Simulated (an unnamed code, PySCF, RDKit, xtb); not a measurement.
# [C4H6]+: a search for the lowest isomer

Given the formula [C4H6]+ (charge +1, odd number of electrons) and nothing else, which arrangement of the atoms is the most stable in the gas at 298.15 K, and what are its properties?

Plan: many cheap relaxations first (GFN2-xTB), then density-functional screening, relaxation at B3LYP-D3(BJ)/6-311G**, vibrations and a final energy. The numbers are computed, not measured.

6 further runs of the same task are left out: 6 set aside as unsound or not needed.

**1. Candidates**

A program enumerates the bonding patterns with one Lewis structure each (two rings at most, one unusual centre or charged pair), with their diastereomers. O–O, O–halogen and N–halogen bonds and N–N–N chains are not drawn. That gives 20 candidates.

c031 C=[C]C[CH2+]; c045 [CH2+]C1[CH]C1; c099 [CH2+][C]1CC1; c114 [CH+]=[C]CC; c127 [CH]=C([CH2+])C; c309 [CH2]C(=C)[CH2+]; c337 [CH2+]/[C]=C\C; c340 [CH2]/C=C/[CH2+]; c347 [CH2]/C=C\[CH2+]; c396 CC1[CH][CH+]1; c428 C[C]1[CH+]C1; c444 C/[C]=[C+]/C; c571 C/[C]=[C+]\C; c618 [CH+]=C[CH]C; c628 [CH2+]/C=[C]\C; c667 [CH]1[CH+]CC1; c707 [CH2+]/[C]=C/C; c788 [CH2+]/C=[C]/C; c924 [CH]=CC[CH2+]; c944 [CH]1C[CH+]C1.

Candidates are built by distance geometry, with a force field where one applies, in up to four conformers (letters a to d). 1 start with atoms placed at random is added, to find patterns that the rules miss.

**2. Cheap relaxation of all starts**

All 23 starts are relaxed the same way. One of them, c571a (enumerated, embedded by distance geometry and MMFF94), in full:

start.xyz reads:

```xyz
10
c571a
C      1.704903     2.972277    -0.032182
C      0.711679     1.896797     0.090403
C     -0.049079     0.963397     0.255026
C     -0.970472    -0.128539     0.375015
H      2.424768     2.780729    -0.799689
H      2.247899     3.116618     0.955987
H      1.225826     3.909821    -0.299002
H     -0.490843    -1.097668     0.204594
H     -1.821024    -0.004019    -0.332803
H     -1.419752    -0.144656     1.392073
```

Launch:

```console
$ xtb start.xyz --gfn 2 --opt --chrg 1 --uhf 1
```

Output (excerpt; [...] marks lines left out):

```text
* xtb version 6.7.1
[...]
          :  # basis functions                  22          :
[...]
          :  # electrons                        21          :
[...]
          :  Hamiltonian                  GFN2-xTB          :
[...]
          :  net charge                          1          :
          :  unpaired electrons                  1          :
[...]
   *** convergence criteria satisfied after 10 iterations ***
[...]
   *** GEOMETRY OPTIMIZATION CONVERGED AFTER 8 ITERATIONS ***
[...]
   *** convergence criteria satisfied after 3 iterations ***
[...]
         ::                     SUMMARY                     ::
         :::::::::::::::::::::::::::::::::::::::::::::::::::::
         :: total energy             -11.054209105063 Eh    ::
         :: gradient norm              0.000481769720 Eh/a0 ::
         :: HOMO-LUMO gap              6.072767814731 eV    ::
         ::.................................................::
         :: SCC energy               -11.303187478181 Eh    ::
         :: -> isotropic ES            0.098306434813 Eh    ::
         :: -> anisotropic ES         -0.022120537018 Eh    ::
         :: -> anisotropic XC          0.013666566754 Eh    ::
         :: -> dispersion             -0.002955892832 Eh    ::
         :: repulsion energy           0.248978373119 Eh    ::
         :: add. restraining           0.000000000000 Eh    ::
         :: total charge               1.000000000000 e     ::
         :::::::::::::::::::::::::::::::::::::::::::::::::::::
[...]
        11        1.4750           -0.6185091             -16.8305 (HOMO)
        12                         -0.3953390             -10.7577 (LUMO)
[...]
          | TOTAL ENERGY              -11.054209105063 Eh   |
          | GRADIENT NORM               0.000481769720 Eh/α |
          | HOMO-LUMO GAP               6.072767814731 eV   |
           -------------------------------------------------
[...]
```

**3. What the search left**

23 of the 23 relaxations converged; 6 ended on a minimum already found. 17 distinct structures remain:

| label | start | SMILES after | spin | energy (kcal/mol) | note |
| --- | --- | --- | --- | --- | --- |
| c444a | drawn | C/[C]=[C+]/C | doublet | 0.0 |  |
| c127a | drawn | [CH2][C][CH][CH3] ‡ | doublet | 3.8 | bonds changed |
| c340a | drawn | [CH2]/C=C/[CH2+] | doublet | 8.3 |  |
| c667a | drawn | [CH]1[CH+]CC1 | doublet | 8.6 |  |
| c045a | drawn | [CH2][CH][CH][CH2] ‡ | doublet | 10.5 | bonds changed |
| c099a | drawn | [CH2+][C]1CC1 | doublet | 11.1 |  |
| c347a | drawn | [CH2]/C=C\[CH2+] | doublet | 11.8 |  |
| c428a | drawn | C[C]1[CH+]C1 | doublet | 16.5 |  |
| c114a | drawn and random | [CH+]=[C]CC | doublet | 18.8 |  |
| c788a | drawn | [CH2+]/C=[C]/C | doublet | 22.7 |  |
| c944a | drawn | [CH]1C[CH+]C1 | doublet | 24.0 |  |
| c396a | drawn | CC1[CH][CH+]1 | doublet | 28.2 |  |
| c309a | drawn | [CH2]C(=C)[CH2+] | doublet | 33.0 |  |
| c618b | drawn | [CH+]=C[CH]C | doublet | 39.3 |  |
| c618a | drawn | [CH+]=C[CH]C | doublet | 39.3 |  |
| c924a | drawn | [CH]=CC[CH2+] | doublet | 47.6 |  |
| c924b | drawn | [CH]=CC[CH2+] | doublet | 48.9 |  |

‡ marks the bonded skeleton alone, with all bonds drawn single: no Lewis structure was assigned that passes a check against the bond lengths.

GFN2-xTB has no spin polarisation, so it can't rank spin states and is rough for open shells.

**4. Screening with a density functional**

A choice of the minima (the low ones first, few conformers of a pattern, up to a cap) and the lowest that fell apart get a single point at r2SCAN-D4/def2-SVP on the tight-binding geometry, and one at HF/STO-3G for comparison. The first, c444a:

input.yaml reads:

```yaml
crystal:
  periodic: [false, false, false]
  atoms:
    - symbol: C
      position_ang: [-1.382991, -1.476360, 0.023987]
    - symbol: C
      position_ang: [-0.544355, -0.352862, 0.099275]
    - symbol: C
      position_ang: [0.192019, 0.633010, 0.161838]
    - symbol: C
      position_ang: [1.033154, 1.754121, 0.241199]
    - symbol: H
      position_ang: [-0.970199, -2.226378, -0.661977]
    - symbol: H
      position_ang: [-1.495822, -1.940568, 1.011466]
    - symbol: H
      position_ang: [-2.380436, -1.194803, -0.336195]
    - symbol: H
      position_ang: [2.053457, 1.456392, 0.514092]
    - symbol: H
      position_ang: [0.668023, 2.462587, 0.995066]
    - symbol: H
      position_ang: [1.078400, 2.275468, -0.723511]
basis:
  gaussian:
    orbitals: def2-SVP
total_charge: 1
magnetization:
  spin_polarized: true
  initial_magnetization: 1
hamiltonian:
  xc: {name: r2SCAN}
  dispersion: d4
scf:
  lower_state_search: "off"
```

Launch:

```console
$ dft run input.yaml --threads 2 --pin off --max-ram 4350MiB --events-out events.jsonl --progress --plain --runs-dir runs
```

Output (excerpt; [...] marks lines left out):

```text
Warning: RAYON_NUM_THREADS=2 ignored (pool sized by the plan → 2); use --threads N
Functional definition: r2SCAN
  name "r2SCAN"
[...]
980 factors; their error is unknown
[...]
mean field -4229.18535346 eV, -155.4196950949 hartree, gradient 1.9e-6 eV, S^2 0.753108; 0 other end points of the search recorded, 0 dependent functions left out
reference -4229.18536293 eV, -155.4196954431 hartree; 15, 14 occupied and 71, 72 virtual orbitals, 980 factors
Total energy: -4229.21386861 eV, -155.4207430072 hartree
Checks for a lower state left out: stability, starts, cluster_reference, orbital_swaps, neighbouring_geometries, increment
```

It took 11 s on 2 threads of Arm Neoverse V1, shared host.

Relative energies in kcal/mol, each column from its lowest structure that stays in one piece:

| label | SMILES | spin | GFN2-xTB | HF/STO-3G | r2SCAN-D4/def2-SVP |
| --- | --- | --- | --- | --- | --- |
| c340a | [CH2]/C=C/[CH2+] | doublet | 8.3 | 1.9 | 0.0 |
| c347a | [CH2]/C=C\[CH2+] | doublet | 11.8 | 0.0 | 0.5 |
| c045a | [CH2][CH][CH][CH2] ‡ | doublet | 10.5 | 8.2 | 5.2 |
| c127a | [CH2][C][CH][CH3] ‡ | doublet | 3.8 | 22.1 | 13.9 |
| c444a | C/[C]=[C+]/C | doublet | 0.0 | 21.7 | 18.2 |
| c667a | [CH]1[CH+]CC1 | doublet | 8.6 | 7.7 | 19.2 |
| c099a | [CH2+][C]1CC1 | doublet | 11.1 | 30.9 | 26.2 |
| c428a | C[C]1[CH+]C1 | doublet | 16.5 | 34.0 | 26.4 |
| c788a | [CH2+]/C=[C]/C | doublet | 22.7 | 29.3 | 27.3 |
| c944a | [CH]1C[CH+]C1 | doublet | 24.0 | 33.1 | 35.9 |
| c396a | CC1[CH][CH+]1 | doublet | 28.2 | 53.5 | 39.0 |
| c114a | [CH+]=[C]CC | doublet | 18.8 | 42.2 | 40.3 |

‡ marks the bonded skeleton alone, with all bonds drawn single: no Lewis structure was assigned that passes a check against the bond lengths.

**5. Third filter: density-functional geometries**

6 candidates are relaxed at B3LYP-D3(BJ)/6-311G** (chosen among the lowest in one piece). The first, c340a:

input.yaml reads:

```yaml
crystal:
  periodic: [false, false, false]
  atoms:
    - symbol: C
      position_ang: [-1.648714, -0.887715, -0.282807]
    - symbol: C
      position_ang: [-0.875529, 0.111364, 0.216088]
    - symbol: C
      position_ang: [0.537148, 0.177966, 0.056922]
    - symbol: C
      position_ang: [1.306691, 1.183717, 0.548475]
    - symbol: H
      position_ang: [-1.292288, -1.583250, -1.031492]
    - symbol: H
      position_ang: [-2.667514, -1.028660, 0.054221]
    - symbol: H
      position_ang: [-1.343581, 0.917542, 0.775337]
    - symbol: H
      position_ang: [1.007367, -0.631070, -0.495892]
    - symbol: H
      position_ang: [0.946025, 1.886854, 1.288305]
    - symbol: H
      position_ang: [2.325811, 1.323520, 0.212372]
basis:
  gaussian: {orbitals: 6-311G_st__st_.json}
hamiltonian: {xc: {name: B3LYP}, dispersion: d3bj}
magnetization: {spin_polarized: true, initial_magnetization: 1}
relax: {f_tol: 0.003}
total_charge: 1
```

The basis set 6-311G** is read from a file made from the Basis Set Exchange's data (not shown).

Launch:

```console
$ dft run input.yaml --threads 2 --pin off --max-ram 4350MiB --events-out events.jsonl --progress --plain --runs-dir runs
```

Output (excerpt; [...] marks lines left out):

```text
Warning: RAYON_NUM_THREADS=2 ignored (pool sized by the plan → 2); use --threads N
[...]
Functional definition: B3LYP
  name "B3LYP"
[...]
848 factors; their error is unknown
[...]
mean field -4237.19071076 eV, -155.7138865496 hartree, gradient 4.1e-5 eV, S^2 0.769285; 0 other end points of the search recorded, 0 dependent functions left out
[...]
reference -4237.19093302 eV, -155.7138947171 hartree; 15, 14 occupied and 93, 94 virtual orbitals, 848 factors
[...]
Atom 5 at    -2.711709    -0.946402    -0.061025 Å, force    -0.001438    -0.000582    -0.000013 eV/Å
Atom 6 at    -1.316036     0.856537     0.908950 Å, force    -0.000357     0.000273    -0.000091 eV/Å
Atom 7 at     0.975091    -0.562846    -0.640033 Å, force     0.000299    -0.000078    -0.000236 eV/Å
Atom 8 at     0.883864     1.952543     1.183768 Å, force    -0.000254     0.000358     0.000480 eV/Å
Atom 9 at     2.370729     1.240527     0.328863 Å, force     0.001466     0.000801     0.000075 eV/Å
Dipole moment:    -0.000005     0.000033    -0.000055 e Å
```

Run time: 19 s. Hardware: 2 threads of Arm Neoverse V1, shared host.

Energy change by step (eV): 0.0000, -0.1195, -0.1188, -0.1352, -0.1394, -0.1396.

After the run. Bond lengths: C1–C2 1.385 Å, C2–C3 1.407 Å, C3–C4 1.385 Å, C1–H5 1.085 Å, C1–H6 1.084 Å, C2–H7 1.086 Å, C3–H8 1.086 Å, C4–H9 1.085 Å, C4–H10 1.084 Å. Some angles: C1–C2–C3 121.7°, C2–C3–C4 121.7°, C1–C2–H7 119.3°, C3–C2–H7 119.0°, C2–C1–H5 121.1°, C2–C1–H6 121.1°, C2–C3–H8 119.0°, C4–C3–H8 119.3°, C3–C4–H9 121.1°, C3–C4–H10 121.1°.

**6. The relaxed candidates**

| label | spin | r2SCAN-D4/def2-SVP (kcal/mol) | B3LYP-D3(BJ)/6-311G**, relaxed (kcal/mol) | time | note |
| --- | --- | --- | --- | --- | --- |
| c340a | doublet | 0.0 | 0.0 | 19 s |  |
| c045a | doublet | 5.2 | 3.5 | 24 s | same minimum as c347a |
| c347a | doublet | 0.5 | 3.5 | 14 s |  |
| c127a | doublet | 13.9 | 17.6 | 59 s |  |
| c444a | doublet | 18.2 | 23.0 | 86 s |  |
| c667a | doublet | 19.2 | 25.9 | 38 s |  |

c340a: Bond lengths: C1–C2 1.385 Å, C2–C3 1.407 Å, C3–C4 1.385 Å, C1–H5 1.085 Å, C1–H6 1.084 Å, C2–H7 1.086 Å, C3–H8 1.086 Å, C4–H9 1.085 Å, C4–H10 1.084 Å. Some angles: C1–C2–C3 121.7°, C2–C3–C4 121.7°, C1–C2–H7 119.3°, C3–C2–H7 119.0°, C2–C1–H5 121.1°, C2–C1–H6 121.1°, C2–C3–H8 119.0°, C4–C3–H8 119.3°, C3–C4–H9 121.1°, C3–C4–H10 121.1°.

c045a: Bond lengths: C1–C2 1.384 Å, C2–C3 1.416 Å, C3–C4 1.384 Å, C1–H5 1.084 Å, C1–H6 1.084 Å, C2–H7 1.085 Å, C3–H8 1.085 Å, C4–H9 1.084 Å, C4–H10 1.084 Å. Some angles: C1–C2–C3 125.3°, C2–C3–C4 125.3°, C1–C2–H7 117.9°, C3–C2–H7 116.9°, C2–C1–H5 120.2°, C2–C1–H6 122.9°, C2–C3–H8 116.9°, C4–C3–H8 117.9°, C3–C4–H9 122.9°, C3–C4–H10 120.2°.

c347a: Bond lengths: C1–C2 1.384 Å, C2–C3 1.416 Å, C3–C4 1.384 Å, C1–H5 1.084 Å, C1–H6 1.084 Å, C2–H7 1.085 Å, C3–H8 1.085 Å, C4–H9 1.084 Å, C4–H10 1.084 Å. Some angles: C1–C2–C3 125.2°, C2–C3–C4 125.2°, C1–C2–H7 117.9°, C3–C2–H7 116.9°, C2–C1–H5 122.9°, C2–C1–H6 120.2°, C2–C3–H8 116.9°, C4–C3–H8 117.9°, C3–C4–H9 120.2°, C3–C4–H10 122.9°.

c127a: Bond lengths: C1–C2 1.333 Å, C2–C3 1.303 Å, C1–C4 1.485 Å, C1–H5 1.094 Å, C3–H6 1.092 Å, C3–H7 1.092 Å, C4–H8 1.087 Å, C4–H9 1.097 Å, C4–H10 1.101 Å. Some angles: C1–C2–C3 179.5°, C2–C1–C4 125.2°, C2–C1–H5 116.5°, C4–C1–H5 118.3°, C2–C3–H6 121.2°, C2–C3–H7 121.2°, C1–C4–H8 113.5°, C1–C4–H9 109.3°, C1–C4–H10 107.4°, H6–C3–H7 117.6°.

**7. Harmonic analysis of the finalists**

The lowest few in one piece go on as finalists (c444a, c667a drop out). Harmonic vibrations at B3LYP-D3(BJ)/6-311G** test each finalist and give the zero-point energy and the thermal terms. The first, c340a:

input.yaml reads:

```yaml
crystal:
  periodic: [false, false, false]
  atoms:
    - {symbol: C, position_ang: [-1.649185, -0.895449, -0.270551]}
    - {symbol: C, position_ang: [-0.860147, 0.108563, 0.266762]}
    - {symbol: C, position_ang: [0.519207, 0.185315, 0.001942]}
    - {symbol: C, position_ang: [1.308264, 1.189611, 0.538694]}
    - {symbol: H, position_ang: [-1.224664, -1.658130, -0.915841]}
    - {symbol: H, position_ang: [-2.711709, -0.946402, -0.061025]}
    - {symbol: H, position_ang: [-1.316036, 0.856537, 0.908950]}
    - {symbol: H, position_ang: [0.975091, -0.562846, -0.640033]}
    - {symbol: H, position_ang: [0.883864, 1.952543, 1.183768]}
    - {symbol: H, position_ang: [2.370729, 1.240527, 0.328863]}
basis:
  gaussian:
    orbitals: 6-311G_st__st_.json
total_charge: 1
magnetization:
  spin_polarized: true
  initial_magnetization: 1
hamiltonian:
  xc: {name: B3LYP}
  dispersion: d3bj
scf:
  lower_state_search: "off"
phonons: {}
```

The basis set 6-311G** is read from a file made from the Basis Set Exchange's data (not shown).

Launch:

```console
$ dft run input.yaml --threads 2 --pin off --max-ram 4350MiB --events-out events.jsonl --progress --plain --runs-dir runs
```

Output (excerpt; [...] marks lines left out):

```text
Warning: RAYON_NUM_THREADS=2 ignored (pool sized by the plan → 2); use --threads N
[... 2 set-up lines as earlier in the session ...]
[...]
848 factors; their error is unknown
[...]
mean field -4237.32978381 eV, -155.7189973896 hartree, gradient 1.5e-6 eV, S^2 0.770037; 0 other end points of the search recorded, 0 dependent functions left out
[...]
reference -4237.33000628 eV, -155.7190055654 hartree; 15, 14 occupied and 93, 94 virtual orbitals, 848 factors
[...]
Atom 9 at     2.370729     1.240527     0.328863 Å, force     0.001453     0.000802     0.000075 eV/Å
Dipole moment:    -0.000004     0.000033    -0.000054 e Å
Vibrations: 186.95 296.04 436.22 519.35 519.77 919.00 937.22 1009.72 1019.83 1048.17 1055.01 1274.96 1288.35 1292.26 1367.32 1498.51 1522.85 1644.90 3144.00 3145.80 3169.09 3178.41 3252.65 3252.69 cm⁻¹, zero-point energy 2.292410 eV
Checks for a lower state left out: stability, starts, cluster_reference, orbital_swaps, neighbouring_geometries, increment
```

It took 92 s on 2 threads of Arm Neoverse V1, shared host.

**8. Zero-point energy and free-energy terms**

At 298.15 K and 1 atm, ideal gas, rigid rotor and harmonic oscillator:

| label | SMILES | spin | point group | lowest mode (cm⁻¹) | zero-point (kcal/mol) | G − E (kcal/mol) |
| --- | --- | --- | --- | --- | --- | --- |
| c340a | [CH2]/C=C/[CH2+] | doublet | C2h | 187 | 52.9 | 36.2 |
| c347a | [CH2]/C=C\[CH2+] | doublet | C2v | 170 | 52.9 | 36.1 |
| c127a | [CH2][C][CH][CH3] ‡ | doublet | C1 | 144 | 50.8 | 32.9 |

Chiral structures get −RT ln 2 for their mirror image.

‡ marks the bonded skeleton alone, with all bonds drawn single: no Lewis structure was assigned that passes a check against the bond lengths.

**9. Last filter: a higher level**

Each finalist gets a single point at CCSD(T)/def2-SVP + MP2/def2-TZVPP - MP2/def2-SVP.

c340a, CCSD(T)/def2-SVP:

Changes to input.yaml since step 7:

```diff
@@ -14,13 +14,6 @@
 basis:
-  gaussian:
-    orbitals: 6-311G_st__st_.json
+  gaussian: {orbitals: def2-SVP}
 total_charge: 1
-magnetization:
-  spin_polarized: true
-  initial_magnetization: 1
-hamiltonian:
-  xc: {name: B3LYP}
-  dispersion: d3bj
-scf:
-  lower_state_search: "off"
-phonons: {}
+magnetization: {spin_polarized: true, initial_magnetization: 1}
+correlation: {method: ccsd_t, frozen_orbitals: {H: 0, C: 1}}
+scf: {omitted_lower_state_checks: [cluster_reference]}
```

Launch:

```console
$ dft run input.yaml --threads 2 --pin off --max-ram 4350MiB --events-out events.jsonl --progress --plain --runs-dir runs
```

Output (excerpt; [...] marks lines left out):

```text
Warning: RAYON_NUM_THREADS=2 ignored (pool sized by the plan → 2); use --threads N
Functional definition: HF
  name "HF"
[...]
893 factors; integrals over basis functions are off by at most 1.6e-3 eV
[...]
mean field -4205.17976740 eV, -154.5375060786 hartree, gradient 1.2e-6 eV, S^2 0.908654; 0 other end points of the search recorded, 0 dependent functions left out
4 core orbitals not correlated: weight in the atoms' cores, before any rotation towards them, 1.000 or more for the frozen orbitals, at most 0.000 for the correlated occupied ones
reference -4205.17976740 eV, -154.5375060786 hartree; 11, 10 occupied and 71, 72 virtual orbitals, 893 factors
second order -13.00989588 eV of doubles, -0.00000000 eV of singles
cycle   1  -13.92374242 eV  change   -9.1e-1 eV  update   9.3e-2
[...]
cycle  10  -14.48097451 eV  change   -5.5e-6 eV  update   1.2e-5
perturbative correction -0.51250668 eV, -0.0188342732 hartree
Total energy: -4220.17324859 eV, -155.0885063494 hartree
Checks for a lower state left out: cluster_reference
```

It took 11 s on 2 threads of Arm Neoverse V1, shared host; peak memory 0.58 GiB.

**10. c340a at MP2/def2-TZVPP**

Changes to input.yaml since step 9:

```diff
@@ -1 +1,4 @@
+basis:
+  gaussian:
+    orbitals: def2-TZVPP
 crystal:
@@ -13,7 +16,8 @@
     - {symbol: H, position_ang: [2.370729, 1.240527, 0.328863]}
-basis:
-  gaussian: {orbitals: def2-SVP}
 total_charge: 1
-magnetization: {spin_polarized: true, initial_magnetization: 1}
-correlation: {method: ccsd_t, frozen_orbitals: {H: 0, C: 1}}
-scf: {omitted_lower_state_checks: [cluster_reference]}
+magnetization:
+  spin_polarized: true
+  initial_magnetization: 1
+correlation:
+  method: mp2
+  frozen_orbitals: {H: 0, C: 1}
```

Launch:

```console
$ dft run input.yaml --threads 2 --pin off --max-ram 4350MiB --events-out events.jsonl --progress --plain --runs-dir runs
```

Output (excerpt; [...] marks lines left out):

```text
Warning: RAYON_NUM_THREADS=2 ignored (pool sized by the plan → 2); use --threads N
[... 2 set-up lines as earlier in the session ...]
[...]
1225 factors; integrals over basis functions are off by at most 8.9e-4 eV
[...]
mean field -4209.91402909 eV, -154.7114869870 hartree, gradient 1.8e-6 eV, S^2 0.920453; 0 other end points of the search recorded, 0 dependent functions left out
4 core orbitals not correlated: weight in the atoms' cores, before any rotation towards them, 1.000 or more for the frozen orbitals, at most 0.000 for the correlated occupied ones
reference -4209.91402909 eV, -154.7114869870 hartree; 11, 10 occupied and 193, 194 virtual orbitals, 1225 factors
second order -15.81540924 eV of doubles, -0.00000000 eV of singles
Total energy: -4225.72943833 eV, -155.2926925564 hartree
```

Run time: 4.2 s. Hardware: 2 threads of Arm Neoverse V1, shared host.

**11. c347a at CCSD(T)/def2-SVP**

input.yaml reads:

```yaml
crystal:
  periodic: [false, false, false]
  atoms:
    - {symbol: C, position_ang: [-1.319609, -0.916854, 0.220225]}
    - {symbol: C, position_ang: [-1.083776, 0.411770, -0.086310]}
    - {symbol: C, position_ang: [0.178922, 1.050871, -0.033510]}
    - {symbol: C, position_ang: [1.366549, 0.443283, 0.334187]}
    - {symbol: H, position_ang: [-0.536085, -1.596925, 0.534521]}
    - {symbol: H, position_ang: [-2.322478, -1.323165, 0.151749]}
    - {symbol: H, position_ang: [-1.929042, 1.019793, -0.392964]}
    - {symbol: H, position_ang: [0.208807, 2.101543, -0.304429]}
    - {symbol: H, position_ang: [2.289685, 1.011791, 0.346209]}
    - {symbol: H, position_ang: [1.430408, -0.600439, 0.620123]}
basis:
  gaussian: {orbitals: def2-SVP}
total_charge: 1
magnetization: {spin_polarized: true, initial_magnetization: 1}
correlation: {method: ccsd_t, frozen_orbitals: {H: 0, C: 1}}
scf: {omitted_lower_state_checks: [cluster_reference]}
```

Launch:

```console
$ dft run input.yaml --threads 2 --pin off --max-ram 4350MiB --events-out events.jsonl --progress --plain --runs-dir runs
```

Output (excerpt; [...] marks lines left out):

```text
Warning: RAYON_NUM_THREADS=2 ignored (pool sized by the plan → 2); use --threads N
[... 2 set-up lines as earlier in the session ...]
[...]
892 factors; integrals over basis functions are off by at most 1.5e-3 eV
[...]
mean field -4205.00501458 eV, -154.5310840312 hartree, gradient 1.6e-6 eV, S^2 0.920959; 0 other end points of the search recorded, 0 dependent functions left out
4 core orbitals not correlated: weight in the atoms' cores, before any rotation towards them, 1.000 or more for the frozen orbitals, at most 0.000 for the correlated occupied ones
reference -4205.00501458 eV, -154.5310840312 hartree; 11, 10 occupied and 71, 72 virtual orbitals, 892 factors
second order -13.00465836 eV of doubles, -0.00000000 eV of singles
cycle   1  -13.92385624 eV  change   -9.2e-1 eV  update   9.4e-2
[...]
cycle  10  -14.49400830 eV  change   -9.3e-6 eV  update   1.3e-5
perturbative correction -0.51483024 eV, -0.0189196622 hartree
Total energy: -4220.01385312 eV, -155.0826486741 hartree
Checks for a lower state left out: cluster_reference
```

It took 11 s on 2 threads of Arm Neoverse V1, shared host; peak memory 0.58 GiB.

(Continued in part 2 of 2.)
